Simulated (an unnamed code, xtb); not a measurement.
Final energies of [CHO]+, multiplicity 1 in kcal/mol relative to the start "bond C1-H3 stretched by 0.5 A", each level at its own relaxed geometry (xtb for GFN2-xTB, else the unnamed code in def2-TZVP; correlated levels with the program's default frozen cores; the unnamed code runs restricted). Saddle points were followed down their imaginary modes. A star marks a level that ends at another structure (bonds, symmetry or shape) than CCSD(T). A few starts can't show that the lowest structure is among them.

The structure taken as zero, at frozen-core CCSD(T)/def2-TZVP:

```xyz
3

C     -0.0049     0.0000    -0.0001
O      1.1065     0.0132     0.0141
H     -1.1018    -0.0130    -0.0141
```
Charge +1, spin multiplicity 1.

| start | ends at CCSD(T) as | GFN2-xTB | HF | MP2 | CCSD(T) |
|---|---|---|---|---|---|
| bond C1-H3 stretched by 0.5 A | same bonds (C∞v) | 0.0 | 0.0 | 0.0 | 0.0 |
| positions of C1 and O2 exchanged | lost C–H; formed O–H (bonds: 1 C–O, 1 H–O) (C∞v) | 36.0 | 32.7* | 47.1 | 40.5 |

* positions of C1 and O2 exchanged, HF: lost C–H; formed O–H (bonds: 1 C–O, 1 H–O) (Cs); against CCSD(T): sorted bond angles differing by up to 15°.
